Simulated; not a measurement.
Results of PBE-D3(BJ) (plane waves, PAW) for Al2CdS4 (I-4, No. 82).

Numerical settings: plane-wave cutoff 500 eV, scalar-relativistic PAW data made under PBE.

Computed at the level's own relaxed cell.

### Question
Estimate the equilibrium volume per atom, equilibrium lattice constant a and lattice parameter c that the calculation returns.

### Answer

* **equilibrium volume per atom**: 22.04 Å³/atom
* **equilibrium lattice constant a**: 5.521 Å
* **lattice parameter c**: 10.126 Å

Static lattice: no zero-point or thermal effects.

The result took about 4 core-minutes (a rough figure).
